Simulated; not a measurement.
fcc Sr was calculated with LDA (plane waves, PAW).

Settings: plane-wave cutoff 520 eV, 16×16×16 k mesh, Fermi–Dirac smearing 0.05 eV, scalar-relativistic PAW data made under PBE.

Response to compression and expansion:

```tsv
V (Å³/atom)	P (GPa)
45.684	0.96
46.656	0.61
47.628	0.29
48.600	0.00
49.572	-0.27
50.544	-0.51
51.516	-0.74
```

Spin–orbit coupling is not included.
